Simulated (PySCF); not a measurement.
# One shape, several levels: triplet C3HN

Wanted: a comparison of 6 runs (UHF/STO-3G, U-wB97X/def2-SVPD, UB2PLYP/def2-SVPD, UBHLYP/def2-SVPD, UM06-L/def2-SVPD, USCS-MP2/def2-SVPD) of triplet C3HN. 

The calculation is run with PySCF 2.14.0.

3 further runs of the same task are left out: 3 set aside as unsound or not needed.

## (1) The structure to begin with

C3HN has 5 atoms, charge 0, and is taken as a triplet. As SMILES of the parent species, `C#CC#N`. The shape is that of a PBE0-D4/def2-TZVP optimisation. That shape belongs to the parent species and isn't relaxed for this state.

Bond lengths: C1–C2 1.201 Å, C2–C3 1.369 Å, C3–N4 1.154 Å, C1–H5 1.066 Å. Angles: C1–C2–C3 180.0°, C2–C3–N4 180.0°, C2–C1–H5 179.9°.

## (2) The energy at UHF/STO-3G (run 1)

File calc.py:

```python
from pyscf import gto, scf

mol = gto.M(
    atom='''
C     -0.260404     2.367827     0.281191
C     -0.000567     0.130202     0.003968
C      0.297632    -2.419983    -0.311805
N      0.550099    -4.570114    -0.577500
H     -0.492463     4.352984     0.525911
''',
    basis='sto-3g',
    verbose=4,
    max_memory=1860,
    charge=0,
    spin=2,
    unit='bohr',
)

mf = scf.UHF(mol)
mf.conv_tol = 1e-10
mf.kernel()
if not mf.converged:
    mf = mf.newton().run(mf.mo_coeff, mf.mo_occ)

etot = mf.e_tot
print(f'total energy: {etot:.8f} hartree')
```

Run with:

```
OMP_NUM_THREADS=1 python calc.py
```

The log of the run:

```text
PySCF version 2.14.0

[... 38 lines left out ...]
[... the frontier-level lines of each cycle are left out ...]
[... 1 line left out ...]
[... 1 line left out ...]
[... 106 lines left out ...]
converged SCF energy = -166.233643560291  <S^2> = 2.2892684  2S+1 = 3.1870164
total energy: -166.23364356 hartree
```

Wall time 0.54 s (1 thread of Arm Neoverse V2, shared host); peak memory 0.099 GiB.

## (3) A single-point energy at U-wB97X/def2-SVPD (run 2)

File input.py:

```python
from pyscf import gto, dft

molecule = gto.M(
    atom='''
C       -0.137800       1.253000       0.148800
C       -0.000300       0.068900       0.002100
C        0.157500      -1.280600      -0.165000
N        0.291100      -2.418400      -0.305600
H       -0.260600       2.303500       0.278300
''',
    verbose=3,
    basis='def2-svpd',
    max_memory=1860,
    charge=0,
    spin=2,
)

mf = dft.UKS(molecule, xc='wb97x')
mf.conv_tol = 1e-10
mf.grids.level = 5
mf.kernel()
if not mf.converged:
    mf = mf.newton().run(mf.mo_coeff, mf.mo_occ)

e_tot = mf.e_tot
print(f'total energy: {e_tot:.8f} hartree')
```

Run with:

```
OMP_NUM_THREADS=1 python input.py
```

The log of the run:

```text
WARN: HOMO -0.0552428181438753 >= LUMO -0.328835901298608

converged SCF energy = -169.221708046476  <S^2> = 2.0174887  2S+1 = 3.0116365
total energy: -169.22170805 hartree
```

Run time: 41 s. Hardware: 1 thread of Arm Neoverse V2, shared host; peak memory 0.44 GiB.

Run 3 isn't shown in full; the table further down has it.

## (4) The energy at UBHLYP/def2-SVPD (run 4)

File input.py:

```python
from pyscf import gto, dft

mol = gto.M(
    atom='''
C   -0.137800   1.253000   0.148800
C   -0.000300   0.068900   0.002100
C    0.157500  -1.280600  -0.165000
N    0.291100  -2.418400  -0.305600
H   -0.260600   2.303500   0.278300
''',
    spin=2,
    verbose=3,
    max_memory=1860,
    basis='def2-svpd',
)

calc0 = dft.UKS(mol)
calc0.xc = 'bhandhlyp'
calc0.grids.level = 5
calc0.conv_tol = 1e-10
calc0.kernel()
if not calc0.converged:
    calc0 = calc0.newton().run(calc0.mo_coeff, calc0.mo_occ)

energy = calc0.e_tot
print('E(%s) = %.9f' % ('BHLYP', energy))
```

Run with:

```
OMP_NUM_THREADS=1 python input.py
```

The log of the run:

```text
WARN: HOMO -0.071870061388859 >= LUMO -0.332030738003316

WARN: HOMO -0.186193595028005 >= LUMO -0.230452887595109

WARN: HOMO -0.186136714084569 >= LUMO -0.212534664658289

WARN: HOMO -0.18764277648634 >= LUMO -0.201606043936923

WARN: HOMO -0.190395871468948 >= LUMO -0.195828131984196

converged SCF energy = -169.178987614682  <S^2> = 2.0244278  2S+1 = 3.0162412
E(BHLYP) = -169.178987615
```

It took 35 s on 1 thread of Arm Neoverse V2, shared host; peak memory 0.44 GiB.

Run 5 isn't shown in full; the table further down has it.

## (5) The energy at USCS-MP2/def2-SVPD (run 6)

File job.py:

```python
from pyscf import gto, mp

mol = gto.M(
    atom='''
C     -0.137800     1.253000     0.148800
C     -0.000300     0.068900     0.002100
C      0.157500    -1.280600    -0.165000
N      0.291100    -2.418400    -0.305600
H     -0.260600     2.303500     0.278300
''',
    max_memory=1860,
    spin=2,
    charge=0,
    verbose=4,
    basis='def2-svpd',
)

mf = mol.UHF()
mf.conv_tol = 1e-10
mf.kernel()
if not mf.converged:
    mf = mf.newton().run(mf.mo_coeff, mf.mo_occ)

pt = mp.MP2(mf, frozen=4).run()
e_final = mf.e_tot + 1.2 * pt.e_corr_os + pt.e_corr_ss / 3
print('Final energy', e_final)
```

Run with:

```
OMP_NUM_THREADS=1 python job.py
```

The log of the run:

```text
PySCF version 2.14.0

[... 38 lines left out ...]
[... the frontier-level lines of each cycle are left out ...]
[... 1 line left out ...]
[... 1 line left out ...]
[... 110 lines left out ...]
converged SCF energy = -168.275358688922  <S^2> = 2.1658165  2S+1 = 3.1085794
[... 1 line left out ...]
******** <class 'pyscf.mp.ump2.UMP2'> ********
nocc = (np.int64(10), np.int64(8)), nmo = (84, 84)
frozen orbitals 4
E(UMP2) = -168.748959668264  E_corr = -0.473600979341608
E(SCS-UMP2) = -168.73399971159  E_corr = -0.458641022667783
E_corr(same-spin) = -0.126554022164015
E_corr(oppo-spin) = -0.347046957177593
Final energy -168.7339997115903
```

It took 3.3 s on 1 thread of Arm Neoverse V2, shared host; peak memory 0.2 GiB.

## (6) The series

| run | level | integration grid | frozen core orbitals | energy (Eh) | dipole moment (D) of the reference | HOMO energy (eV) | LUMO energy (eV) | wall time |
| --- | --- | --- | --- | --- | --- | --- | --- | --- |
| 1 | UHF/STO-3G | – | – | -166.233644 | 3.56 | -5.08 | 2.56 | 0.54 s |
| 2 | U-wB97X/def2-SVPD | 5 | – | -169.221708 | 4.14 | -6.68 | -4.02 | 41 s |
| 3 | UB2PLYP/def2-SVPD | 5 | 4 | -169.111507 | 4.16 | -5.55 | -4.41 | 37 s |
| 4 | UBHLYP/def2-SVPD | 5 | – | -169.178988 | 4.13 | -5.56 | -4.91 | 35 s |
| 5 | UM06-L/def2-SVPD | 5 | – | -169.263561 | 3.96 | -3.61 | – | 55 s |
| 6 | USCS-MP2/def2-SVPD | – | 4 | -168.734000 | 4.37 | -7.55 | -1.01 | 3.3 s |

## (7) What came out

```
                                                         quantity          value
                                              run 6: total energy  -168.73400 Eh
                      run 6: dipole moment (Hartree–Fock density)         4.37 D
run 6: HOMO energy (Hartree–Fock orbitals) (highest over α and β)       -7.55 eV
 run 6: LUMO energy (Hartree–Fock orbitals) (lowest over α and β)       -1.01 eV
               run 6: correlation energy (4 core orbitals frozen)     -458.6 mEh
                         run 6: ⟨S²⟩ of the reference determinant          2.166
```

**Reading.** Over runs 1, 2, 3, 4, 5 the dipole moment (its size) runs from 3.56 D (UHF/STO-3G) to 4.16 D (UB2PLYP/def2-SVPD). The two ends differ in method and basis. A double hybrid's value is that of its SCF part. Totals of different functionals can't be ranked against each other. In run 1 the basis is minimal, so the values are rough. Spin contamination of the reference: run 1 ⟨S²⟩ = 2.29, run 6 ⟨S²⟩ = 2.17. All runs together took 2.9 min, the longest 55 s.
